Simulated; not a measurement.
C5H8 can be A, `C=C/C=C/C`, or B, `C1=CCCC1`.

Isolated molecules relaxed with PBE0-D4/def2-TZVP; ΔE leaves out vibrations. CCSD(T)/CBS adds triple-zeta CCSD(T) − MP2 to the extrapolated MP2 energy (def2 sets, frozen cores). DFT in def2-TZVPP. Each species was taken in one conformer, which may not be the lowest.

Question: Which is lower in electronic energy at CCSD(T)/CBS, and by how much? (Estimate.)

Answer: The calculation gave: B, by 49.9 kJ/mol.

Question: Give E(B) − E(A) in kJ/mol with BLYP-D4, ωB97M-V, r2SCAN-D4, CCSD/def2-TZVPP, B2PLYP, MP2/def2-TZVPP, PBE0-D4. (Estimate.)

Answer: Computed: BLYP-D4 -19.4, ωB97M-V -54.7, r2SCAN-D4 -43.5, CCSD/def2-TZVPP -52.7, B2PLYP -37.7, MP2/def2-TZVPP -59.1, PBE0-D4 -59.0. None reverses the order clearly.

Question: Does the order hold for the free energy at 298.15 K (harmonic terms from PBE0-D4)? (Estimate.)

Answer: the program gave: Yes: G(B) − G(A) = -36.4 kJ/mol, for one conformer each.

Largest T1 diagnostic: 0.011.

In def2-TZVPP, CCSD(T) changes the Hartree–Fock value by −15.3 kJ/mol (the triples alone add +2.1 kJ/mol) and MP2 changes it by −23.8 kJ/mol. The D4 term adds −5.7 kJ/mol with B3LYP and −2.7 kJ/mol with PBE0; it sums over pairs of atoms, weighted by their polarisabilities, and B3LYP, whose exchange is more repulsive, gets the larger term.

B3LYP here is the variant with VWN-RPA as its local correlation; programs differ in this.

Wall-clock times of runs on species here (13 atoms): BLYP-D4/def2-TZVPP single point (2 runs), 2 to 2.3 s each; r2SCAN-D4/def2-TZVPP single point (2 runs), 4.1 to 4.9 s each; PBE0-D4/def2-TZVP relaxation (2 runs), 21 to 23 s each; CCSD(T)/def2-TZVPP single point (2 runs), 2.5 to 2.8 min each. They ran on 4 threads of Arm Neoverse V1 (where recorded). Some hosts were shared with other jobs. The program was a development build.
